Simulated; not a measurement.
**doublet [SiH2O2]+ at 6 levels**

Wanted: a comparison of 6 runs (U-r2SCAN/STO-3G, UBHLYP/STO-3G, UPBE0/STO-3G, RPA@PBE/STO-3G, UBCCD(T)/STO-3G, UCCSD/STO-3G) of doublet [SiH2O2]+. 

The results are computed with an electronic-structure code.

47 further runs of the same task are left out: 1 that didn't finish, 46 set aside as unsound or not needed.

### Step 1. The molecule

[SiH2O2]+ has 5 atoms, charge +1, and is taken as a doublet. SMILES of the parent species: `O[Si]O`. Geometry: relaxed at PBE0-D4/def2-TZVP. This is one conformer, not always the lowest. That shape belongs to the parent species and isn't relaxed for this state.

Bond lengths: O1–Si2 1.642 Å, Si2–O3 1.663 Å, O1–H4 0.964 Å, O3–H5 0.960 Å. Angles: O1–Si2–O3 99.4°, Si2–O1–H4 117.5°, Si2–O3–H5 116.1°.

### Step 2. The energy at U-r2SCAN/STO-3G (run 1)

The input, run.yaml:

```yaml
basis:
  gaussian: {orbitals: STO-3G}
crystal:
  periodic: [false, false, false]
  atoms:
    - {symbol: O, position_ang: [-1.443200, -0.105600, -0.275000]}
    - {symbol: Si, position_ang: [-0.212000, -0.791300, 0.567700]}
    - {symbol: O, position_ang: [1.036000, 0.187500, 0.068600]}
    - {symbol: H, position_ang: [-1.231900, 0.648900, -0.836100]}
    - {symbol: H, position_ang: [1.901100, -0.013100, 0.433400]}
total_charge: 1
magnetization: {spin_polarized: true, initial_magnetization: 1}
hamiltonian: {xc: r2scan}
accuracy: high
```

The run is started by

```sh
$ dft run run.yaml --threads 1 --pin off --max-ram 2610MiB --events-out events.jsonl --progress --plain --runs-dir runs
```

Log:

```text
Warning: RAYON_NUM_THREADS=1 ignored (pool sized by the plan → 1); use --threads N
Functional definition: r2SCAN
  name "r2SCAN"
  parameter k0 = 0.174
  parameter k1 = 0.065
  parameter a1 = 4.9479
  exchange = r2scan_x(k0 = k0, k1 = k1, a1 = a1)
  correlation = r2scan_c
386 factors; integrals over basis functions are off by at most 3.1e-8 eV
mean field evaluation 1: about -11837.3654 eV, gradient 3.5e1 eV
mean field evaluation 2: about -11789.1589 eV, gradient 8.7e1 eV
mean field evaluation 4: about -11845.8072 eV, gradient 1.4e1 eV
mean field evaluation 8: about -11847.0493 eV, gradient 1.3e-1 eV
mean field evaluation 16: about -11847.0495 eV, gradient 9.4e-6 eV
mean field -11847.04948783 eV, -435.3710384591 hartree, gradient 5.5e-8 eV, S^2 0.756371; 2 other end points of the search recorded, 0 dependent functions left out
reference -11847.04948867 eV, -435.3710384900 hartree; 16, 15 occupied and 5, 6 virtual orbitals, 386 factors
Total energy: -11847.04948867 eV, -435.3710384900 hartree
```

Wall time 6 s (1 thread of Arm Neoverse V2, shared host); peak memory 0.23 GiB.

### Step 3. The energy at UBHLYP/STO-3G (run 2)

Edit run.yaml of step 2 so:

```diff
@@ -1,3 +1 @@
-basis:
-  gaussian: {orbitals: STO-3G}
 crystal:
@@ -10,5 +8,7 @@
     - {symbol: H, position_ang: [1.901100, -0.013100, 0.433400]}
+basis:
+  gaussian: {orbitals: STO-3G}
+accuracy: high
 total_charge: 1
 magnetization: {spin_polarized: true, initial_magnetization: 1}
-hamiltonian: {xc: r2scan}
-accuracy: high
+hamiltonian: {xc: {name: BHLYP}}
```

The run is started by

```sh
$ dft run run.yaml --threads 1 --pin off --max-ram 2610MiB --events-out events.jsonl --progress --plain --runs-dir runs
```

Log:

```text
Warning: RAYON_NUM_THREADS=1 ignored (pool sized by the plan → 1); use --threads N
Functional definition: BHLYP
  name "BHLYP"
  parameter a = 0.5
  exchange = (1 - a)*b88_x + a*exact_x
  correlation = lyp_c
386 factors; integrals over basis functions are off by at most 3.1e-8 eV
mean field evaluation 1: about -11839.0359 eV, gradient 3.2e1 eV
mean field evaluation 2: about -11824.4756 eV, gradient 5.8e1 eV
mean field evaluation 4: about -11847.1023 eV, gradient 2.6e0 eV
mean field evaluation 8: about -11847.2270 eV, gradient 2.4e-1 eV
mean field evaluation 16: about -11847.2290 eV, gradient 1.2e-4 eV
mean field evaluation 32: about -11847.0500 eV, gradient 1.7e0 eV
mean field -11847.22896992 eV, -435.3776343042 hartree, gradient 2.9e-8 eV, S^2 0.763102; 2 other end points of the search recorded, 0 dependent functions left out
reference -11847.22898836 eV, -435.3776349821 hartree; 16, 15 occupied and 5, 6 virtual orbitals, 386 factors
Total energy: -11847.22898836 eV, -435.3776349821 hartree
```

It took 2.4 s on 1 thread of Arm Neoverse V2, shared host; peak memory 0.13 GiB.

Runs 3 to 4 aren't shown in full; the table further down has their settings and results.

### Step 4. A single-point energy at UBCCD(T)/STO-3G (run 5)

The input, in.yaml:

```yaml
crystal:
  periodic: [false, false, false]
  atoms:
    - symbol: O
      position_ang: [-1.443200, -0.105600, -0.275000]
    - symbol: Si
      position_ang: [-0.212000, -0.791300, 0.567700]
    - symbol: O
      position_ang: [1.036000, 0.187500, 0.068600]
    - symbol: H
      position_ang: [-1.231900, 0.648900, -0.836100]
    - symbol: H
      position_ang: [1.901100, -0.013100, 0.433400]
basis:
  gaussian: {orbitals: STO-3G}
total_charge: 1
magnetization: {spin_polarized: true, initial_magnetization: 1}
correlation: {method: bccd_t, frozen_orbitals: {H: 0, O: 1, Si: 5}}
accuracy: high
scf: {omitted_lower_state_checks: [cluster_reference, increment]}
```

The run is started by

```sh
$ dft run in.yaml --threads 1 --pin off --max-ram 2610MiB --events-out events.jsonl --progress --plain --runs-dir runs
```

Log:

```text
Warning: RAYON_NUM_THREADS=1 ignored (pool sized by the plan → 1); use --threads N
[... 13 lines left out ...]
7 core orbitals not correlated: weight in the atoms' cores, before any rotation towards them, 1.000 or more for the frozen orbitals, at most 0.000 for the correlated occupied ones
[... 37 lines left out ...]
Total energy: -11820.44698355 eV, -434.3934144587 hartree
Checks for a lower state left out: cluster_reference, increment
```

It took 0.67 s on 1 thread of Arm Neoverse V2, shared host.

### Step 5. The energy at UCCSD/STO-3G (run 6)

Edit run.yaml of step 3 so:

```diff
@@ -1 +1,3 @@
+basis:
+  gaussian: {orbitals: STO-3G}
 crystal:
@@ -8,7 +10,6 @@
     - {symbol: H, position_ang: [1.901100, -0.013100, 0.433400]}
-basis:
-  gaussian: {orbitals: STO-3G}
-accuracy: high
 total_charge: 1
 magnetization: {spin_polarized: true, initial_magnetization: 1}
-hamiltonian: {xc: {name: BHLYP}}
+correlation: {method: ccsd, frozen_orbitals: {H: 0, O: 1, Si: 5}}
+accuracy: high
+scf: {omitted_lower_state_checks: [cluster_reference, increment]}
```

The run is started by

```sh
$ dft run run.yaml --threads 1 --pin off --max-ram 2610MiB --events-out events.jsonl --progress --plain --runs-dir runs
```

Log:

```text
Warning: RAYON_NUM_THREADS=1 ignored (pool sized by the plan → 1); use --threads N
[... 13 lines left out ...]
7 core orbitals not correlated: weight in the atoms' cores, before any rotation towards them, 1.000 or more for the frozen orbitals, at most 0.000 for the correlated occupied ones
[... 32 lines left out ...]
Total energy: -11820.19383371 eV, -434.3841113736 hartree
Checks for a lower state left out: cluster_reference, increment
```

It took 0.85 s on 1 thread of Arm Neoverse V2, shared host.

### Step 6. The series

```csv
run,level,frozen core orbitals,energy (Eh),⟨S²⟩,wall time
1,U-r2SCAN/STO-3G,–,-435.371038,0.756,6 s
2,UBHLYP/STO-3G,–,-435.377635,0.763,2.4 s
3,UPBE0/STO-3G,–,-435.179577,0.758,2.1 s
4,RPA@PBE/STO-3G,7,-434.477494,0.753,3.3 s
5,UBCCD(T)/STO-3G,7,-434.393414,0.787,0.67 s
6,UCCSD/STO-3G,7,-434.384111,0.787,0.85 s
```

### Step 7. Outcome

| quantity | value |
| --- | --- |
| run 6: total energy | -434.38411 Eh |
| run 6: correlation energy (7 core orbitals frozen) | -146.5 mEh |
| run 6: ⟨S²⟩ of the reference determinant | 0.787 |
| run 6: T1 diagnostic | 0.033 |

**Reading.** Totals of different functionals can't be ranked against each other. In runs 1, 2, 3, 4, 5, 6 the basis is minimal, so the values are rough. All runs together took 15 s, the longest 6 s.
